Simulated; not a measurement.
Input file:

```yaml
crystal:
  periodic: [false, false, false]
  atoms:
    - {symbol: C, position_ang: [0.000000, 0.000000, 0.304995]}
    - {symbol: C, position_ang: [0.000000, -0.767920, -0.942063]}
    - {symbol: C, position_ang: [0.000000, 0.767920, -0.942063]}
    - {symbol: C, position_ang: [0.000000, 0.000000, 1.629996]}
    - {symbol: H, position_ang: [-0.912794, -1.271789, -1.249334]}
    - {symbol: H, position_ang: [0.912794, -1.271789, -1.249334]}
    - {symbol: H, position_ang: [0.912794, 1.271789, -1.249334]}
    - {symbol: H, position_ang: [-0.912794, 1.271789, -1.249334]}
    - {symbol: H, position_ang: [0.000000, -0.926908, 2.195609]}
    - {symbol: H, position_ang: [0.000000, 0.926908, 2.195609]}
basis:
  gaussian: {orbitals: 6-31G}
magnetization: {spin_polarized: false}
correlation: {method: bccd_t, electrons: outside_noble_gas}
```

```sh
$ dft run in.yaml --threads 1 --pin off --events-out ev --progress --plain --max-ram 4096MiB --backend cpu
```

Log:

```
700 factors; integrals over basis functions are off by at most 2.6e-4 eV
mean field evaluation 1: about -4211.3400 eV, gradient 2.2e1 eV
mean field evaluation 2: about -4211.3402 eV, gradient 2.2e1 eV
mean field evaluation 4: about -4212.9389 eV, gradient 1.9e0 eV
mean field evaluation 8: about -4212.9519 eV, gradient 7.1e-3 eV
mean field evaluation 16: about -4212.9544 eV, gradient 3.5e-2 eV
mean field -4212.95187009 eV, -154.8231255845 hartree, gradient 9.2e-6 eV, S^2 0.000000; 1 other end points of the search recorded, 0 dependent functions left out; unrestricted orbitals would lower it
4 core orbitals not correlated: weight in the atoms' cores, before any rotation towards them, 1.000 or more for the frozen orbitals, at most 0.000 for the correlated occupied ones
reference -4212.95187009 eV, -154.8231255845 hartree; 11, 11 occupied and 33, 33 virtual orbitals, 700 factors
second order -9.63232019 eV of doubles, -0.00000000 eV of singles
cycle   1  -10.30651808 eV  change   -6.7e-1 eV  update   7.8e-2
cycle   2  -10.69101868 eV  change   -3.8e-1 eV  update   3.1e-2
cycle   3  -10.76692493 eV  change   -7.6e-2 eV  update   1.1e-2
cycle   4  -10.77375775 eV  change   -6.8e-3 eV  update   3.7e-3
cycle   5  -10.77439738 eV  change   -6.4e-4 eV  update   1.1e-3
cycle   6  -10.77428958 eV  change    1.1e-4 eV  update   3.0e-4
cycle   7  -10.77423643 eV  change    5.3e-5 eV  update   8.7e-5
cycle   8  -10.77423426 eV  change    2.2e-6 eV  update   2.7e-5
perturbative correction -0.32055760 eV, -0.0117802746 hartree
Total energy: -4224.04666195 eV, -155.2308516651 hartree
```

Ran on 1 thread of AMD EPYC 7R13, shared host: 1.1 s wall, 0.16 GiB peak host memory.
